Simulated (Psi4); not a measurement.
# HF/def2-TZVPP (density fitting, sweep point 5) run of H2O3 (trioxidane)

Wanted: the energy of H2O3 (trioxidane). 

The calculation is run with Psi4 1.11.

### Step 1. The system as given

The species is H2O3 (5 atoms), typed as a singlet with charge 0. As SMILES, `OOO`. The shape is that of a GFN2-xTB optimisation.

Bond lengths: O1–O2 1.390 Å, O2–O3 1.391 Å, O1–H4 0.972 Å, O3–H5 0.972 Å. Angles: O1–O2–O3 110.7°, O2–O1–H4 106.7°, O2–O3–H5 106.5°.

### Step 2. A single-point energy at HF/def2-TZVPP (density fitting, sweep point 5)

job.in

```
memory 1600 mb

molecule geom {
  O     -0.984020    -0.692710    -0.137760
  O     -0.127030    -0.049090     0.747210
  O      1.176430    -0.056790     0.262120
  H     -1.378730    -0.001520    -0.695970
  H      1.313340     0.800110    -0.175600
  symmetry c1
}

set {
  basis                     def2-TZVPP
  scf_type                  df
  orbital_optimizer_package ooo
}

e, wfn = energy("hf", return_wfn=True)
print_variables()
```

Launch:

```console
$ psi4 -i job.in -o job.out -n 1
```

job.out:

```text
Psi4 1.11 release

   => Loading Basis Set <=

    Name: DEF2-TZVPP
    Role: ORBITAL
    Keyword: BASIS

         ---------------------------------------------------------
                                   SCF
                              RHF Reference
                        1 Threads,   1525 MiB Core
         ---------------------------------------------------------

  ==> Geometry <==

    Molecular point group: c1
    Full point group: C1

    Geometry (in Angstrom), charge = 0, multiplicity = 1:

       Center              X                  Y                   Z               Mass
    ------------   -----------------  -----------------  -----------------  -----------------
         O           -1.003616762387    -0.453341088388    -0.399003895232    15.994914619570
         O           -0.146626762387     0.190278911612     0.485966104768    15.994914619570
         O            1.156833237613     0.182578911612     0.000876104768    15.994914619570
         H           -1.398326762387     0.237848911612    -0.957213895232     1.007825032230
         H            1.293743237613     1.039478911612    -0.436843895232     1.007825032230

  Running in c1 symmetry.

[... 84 lines left out ...]
   @DF-RHF iter SAD:  -224.68053007533135   -2.24681e+02   0.00000e+00
[... 1 line left out ...]
   @DF-RHF iter   2:  -225.62054904865744   -6.16011e-02   2.11839e-03 EDIIS+DIIS
[... 1 line left out ...]
   @DF-RHF iter   4:  -225.64152319274871   -1.80799e-03   1.36244e-04 ADIIS+DIIS
[... 1 line left out ...]
   @DF-RHF iter   6:  -225.64174106942409   -2.13647e-05   1.61136e-05 DIIS
[... 1 line left out ...]
   @DF-RHF iter   8:  -225.64174658743815   -1.19360e-06   2.17820e-06 DIIS
[... 1 line left out ...]
  Energy and wave function converged.
[... 28 lines left out ...]
  @DF-RHF Final Energy:  -225.64174672061921
[... 4 lines left out ...]
    One-Electron Energy =                -470.3451019748698627
[... 1 line left out ...]
    Total Energy =                       -225.6417467206192100
[... 13 lines left out ...]
 L = 1.  Multiply by 2.5417464519 to convert [e a0] to [Debye]
 Dipole X            :         -0.0619587           -0.0980122           -0.1599709
 Dipole Y            :         -0.1221231            1.1970691            1.0749460
 Dipole Z            :          0.5097800           -1.3064646           -0.7966846
 Magnitude           :                                                    1.3475184

 ------------------------------------------------------------------------------------

	total time  =          1 seconds =       0.02 minutes

  Variable Map:
  ----------------------------------------------------------------------------
  "CURRENT ENERGY"           =>    -225.641746720619
  "CURRENT REFERENCE ENERGY" =>    -225.641746720619
  "HF KINETIC ENERGY"        =>     225.367571457921
  "HF POTENTIAL ENERGY"      =>    -451.009318178540
  "HF TOTAL ENERGY"          =>    -225.641746720619
  "HF VIRIAL RATIO"          =>       2.001216569274
  "NUCLEAR REPULSION ENERGY" =>      79.947325903199
  "ONE-ELECTRON ENERGY"      =>    -470.345101974870
  "SCF ITERATION ENERGY"     =>    -225.641746720619
  "SCF ITERATIONS"           =>       9.000000000000
  "SCF TOTAL ENERGY"         =>    -225.641746720619
  "TWO-ELECTRON ENERGY"      =>     164.756029351052

  Array Variable Map:
  ----------------------------------------------------------------------------
  "CURRENT DIPOLE"           =>      -0.159970903760 ... -0.796684610346 1 by 3
  "SCF DIPOLE"               =>      -0.159970903760 ... -0.796684610346 1 by 3
  "SCF TOTAL ENERGIES"       =>    -225.641746720619 ... -225.641746720619 1 by 1

    Psi4 run time: 0:00:00.55
```

It took 1.1 s on 1 thread of AMD EPYC 9R45 (Zen 5), shared host; peak memory 0.2 GiB.

### Step 3. Outcome

At HF/def2-TZVPP (density fitting, sweep point 5):

| quantity | value |
| --- | --- |
| total energy | -225.64175 Eh |
| dipole moment | 3.43 D |
| HOMO energy | -13.33 eV |
| LUMO energy | 3.10 eV |
| HOMO–LUMO gap | 16.43 eV |
